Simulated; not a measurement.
System: C2H2Cl2, net charge 0, singlet state. SMILES: Cl/C=C\Cl
Coordinates optimised at B3LYP-D3(BJ)/def2-TZVP:
```xyz
6

Cl     1.6740     0.3460    -0.0608
C      0.6009    -0.9985    -0.0230
C     -0.7203    -0.9160     0.0254
Cl    -1.6180     0.5515     0.0597
H      1.0911    -1.9607    -0.0419
H     -1.3262    -1.8099     0.0466
```

Wanted: enthalpy of formation at 298 K, in kcal/mol. Conventions: non-relativistic; no spin-orbit coupling; open shells spin-unrestricted; 6-31G* and kin with 6d, 5d where marked; valence correlation only; no dispersion term unless named. Ab initio and DFT rows: single points at B3LYP-D3(BJ) geometries, with unscaled harmonic terms from B3LYP/6-31G* at its own minima, enthalpies of formation by atomisation with measured atoms.

```
species    coefficient  E at MP2/6-31G*, Eh  E at wB97M-V/def2-TZVPD, Eh  H(298 K) - E, kcal/mol
---------  -----------  ----------------------------  ------------------------------------  ----------------------
Cl/C=C\Cl           +1                    -996.34427                            -997.76703                   24.80
C atom              -2                     -37.73297                             -37.84643                       -
Cl atom             -2                    -459.55243                            -460.12609                       -
H atom              -2                      -0.49823                              -0.49411                       -
```

The atoms take no thermal term, since their enthalpies of formation at 0 K are used: the result is the sum of coefficient times E, plus the molecule's thermal term, plus number times (enthalpy of formation minus H(298) - H(0)) over the atoms. Measured values of the atoms (G2/97 table in ASE), kcal/mol:

| atom | number | enthalpy of formation of the gas at 0 K | H(298) - H(0) of the element's standard state |
|---|---|---|---|
| C | 2 | 169.98 | 0.25 |
| Cl | 2 | 28.59 | 1.10 |
| H | 2 | 51.63 | 1.01 |

Measured values: CRC Handbook, as tabulated in the package chemicals; they hold spin-orbit and core effects, anharmonicity.  Value to compare with, the measured value: 1.1 kcal/mol. 1 Eh = 627.5095 kcal/mol.

### Question
Compute it at each level from the table, and compare with the measured value.

### Answer

- MP2/6-31G*: the sum of coefficient times E is -0.77701 Eh, or -487.58 kcal/mol; the thermal terms add 24.80; the atoms' measured terms add 495.68. Result: 32.9 kcal/mol. Its error against the measured value is 31.8 kcal/mol.
- wB97M-V/def2-TZVPD: the sum of coefficient times E is -0.83377 Eh, or -523.20 kcal/mol; the thermal terms add 24.80; the atoms' measured terms add 495.68. Result: -2.7 kcal/mol. Its error against the measured value is -3.8 kcal/mol.
